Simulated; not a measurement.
Results of PBE0+SOC (PAW) for anti-La2O3-type Mg3Sb2.

Numerical settings: plane-wave cutoff 460 eV, 6×6×4 k mesh (along the axes of the cell as run), Fermi–Dirac smearing 0.01 eV, PAW data made under PBE.

Cell (measured lattice):

```cif
data_Mg3Sb2
_chemical_formula_sum 'Mg3 Sb2'
_space_group_name_H-M_alt 'P-3m1'
_space_group_IT_number 164
_space_group_name_Hall '-P 3 2"'
_cell_length_a 4.56187
_cell_length_b 4.56187
_cell_length_c 7.22944
_cell_angle_alpha 90.000
_cell_angle_beta 90.000
_cell_angle_gamma 120.000
loop_
_atom_site_label
_atom_site_type_symbol
_atom_site_symmetry_multiplicity
_atom_site_Wyckoff_symbol
_atom_site_fract_x
_atom_site_fract_y
_atom_site_fract_z
_atom_site_occupancy
Mg1 Mg 1 a 0.00000 0.00000 0.00000 1
Mg2 Mg 2 d 0.66667 0.33333 0.36756 1
Sb1 Sb 2 d 0.33333 0.66667 0.22491 1
```

### Question
Give the computed band gap and smallest direct gap on the k points sampled.

### Answer

band gap: 1.11 eV (on the SCF k mesh) (indirect)
smallest direct gap on the k points sampled: 2.22 eV

Note: cell and atoms aren't relaxed at this level (largest force component 0.12 eV/Å).

The computed numbers hold no vibrational or temperature effects.

It cost about 23 core-minutes (a rough figure) of CPU time.

The program is a code for electronic structure.
